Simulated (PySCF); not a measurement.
Identify the unknown among the candidates.

All candidates are C4H6O.

* Triplet: lowest triplet excitation (Tamm–Dancoff): 3.81 eV [TDA PBE0/def2-SVPD]
* Rotational structure: rotational constants A, B, C: 16.035, 3.191, 3.042 GHz [PBE0-D3(BJ)/def2-SVP]
* Valence photoelectron: vertical ionisation energy: 9.73 eV [ΔSCF PBE0/def2-SVPD]
* UV, strongest line: among the 10 lowest singlet transitions: S5 at 7.45 eV (166 nm, f = 0.200) [TDDFT PBE0/def2-SVPD]
* XPS: C1s 291.3, C1s 291.4 (×2), C1s 293.4, O1s 537.7 eV [ΔSCF SCAN, pcX-2 on the ionised atom, pcseg-1 elsewhere, spin-free X2C]
* Polarisability: 50.4 au [PBE0/def2-SVPD]
* Dipole: 3.49 D [PBE0/def2-SVPD]
* UV, first state: lowest singlet excitation: 4.44 eV (279 nm, f = 0.000) [TDDFT PBE0/def2-SVPD]
* Couplings: largest of the computed one-bond spin–spin couplings (means over like bonds): 13C–1H +175.9, 13C–1H +175.1 (×2), 13C–1H +171.1, 13C–1H +170.3 (×2), 13C–13C +57.6, 17O–13C +32.3, 13C–13C +18.4, 13C–13C +12.2 (×2) Hz [B3LYP/pcJ-1, spin–dipole term left out]

Gas-phase values; electronic properties from PySCF, density fitting. Levels stand in brackets. Isolated species at its PBE0-D3(BJ)/def2-SVP geometry (one conformer only).

Task: Which candidate is it?
A. `O=CC1CC1`
B. `C=C[C@@H]1CO1`
C. `COC1C=C1`
D. `C=CCC=O`

Result: A. It is `O=CC1CC1`. Numbering: `[O:1]=[CH:2][CH:3]1[CH2:4][CH2:5]1`. Its formula, C4H6O, gives 2 degrees of unsaturation: 1 ring and 1 π bond in the structure found. The couplings run between: +175.9 Hz, sp3 carbon next to a carbonyl [C3] and its hydrogen; +175.1 Hz, three-membered-ring carbon [C4] and its hydrogen (with 1 like pair); +171.1 Hz, aldehyde carbon [C2] and its hydrogen; +170.3 Hz, three-membered-ring carbon [C4] and its hydrogen (with 1 like pair); +57.6 Hz, aldehyde carbon [C2] and sp3 carbon next to a carbonyl [C3]; +32.3 Hz, aldehyde oxygen [O1] and aldehyde carbon [C2]; +18.4 Hz, three-membered-ring carbon [C4] and three-membered-ring carbon [C5]; +12.2 Hz, sp3 carbon next to a carbonyl [C3] and three-membered-ring carbon [C4] (with 1 like pair). The core levels belong to: C1s 291.3 eV, sp3 carbon next to a carbonyl [C3]; C1s 291.4 eV, three-membered-ring carbon [C4/C5]; C1s 293.4 eV, aldehyde carbon [C2]; O1s 537.7 eV, aldehyde oxygen [O1]. S1 is mainly HOMO→LUMO (weight 0.98); the largest Löwdin shares of the orbital it empties are 0.61 on the aldehyde oxygen, 0.16 on the aldehyde carbon, 0.09 on the sp3 carbon next to a carbonyl and 0.09 on the formyl hydrogen, of the orbital it fills 0.39 on the aldehyde carbon, 0.33 on the aldehyde oxygen, 0.06 on the sp3 carbon next to a carbonyl and 0.06 on the formyl hydrogen. The optimised geometry has point group Cs and is an asymmetric top.

The others, at the same levels:
- `C=C[C@@H]1CO1` fails: its computed core binding energies are C1s 290.4, C1s 290.9, C1s 292.2, C1s 292.4, O1s 538.4 eV and rotational constant A is 17.754 GHz (against 16.035 GHz).
- `COC1C=C1` fails: its computed core binding energies are C1s 291.0 (×2), C1s 292.0, C1s 292.4, O1s 538.1 eV, lowest singlet excitation is 5.61 eV (221 nm, f = 0.002) (against 4.44 eV) and vertical ionisation energy is 9.47 eV (against 9.73 eV).
- `C=CCC=O` fails: its computed vertical ionisation energy is 9.55 eV (against 9.73 eV), static isotropic polarisability is 53.1 au (against 50.4 au) and rotational constant A is 13.634 GHz (against 16.035 GHz).

Each candidate is one conformer, not necessarily the lowest. The conformers computed, where there is a choice (atom-mapped SMILES and torsion angles):
- `[O:1]=[CH:2][CH:3]1[CH2:4][CH2:5]1`: O1–C2–C3–C4 145°
- `[CH2:1]=[CH:2][C@@H:3]1[CH2:4][O:5]1`: C1–C2–C3–C4 -145°
- `[CH3:1][O:2][CH:3]1[CH:4]=[CH:5]1`: C1–O2–C3–C4 -150°
- `[CH2:1]=[CH:2][CH2:3][CH:4]=[O:5]`: C1–C2–C3–C4 -132°, C2–C3–C4–O5 -4°

Run times: 10 timed runs behind this (inputs of 11 atoms) took 14 to 73 s of wall time each (median 53 s), on one thread of Intel Xeon Platinum 8375C (where recorded). For example: B3LYP/pcJ-1 indirect spin-spin coupling, 29 s; PBE0-D3(BJ)/def2-SVP geometry optimisation (3 runs), 14 to 56 s each; TDDFT PBE0/def2-SVPD (3 runs), 51 to 65 s each. Each time covers all that its run computed. Some hosts were shared with other jobs.
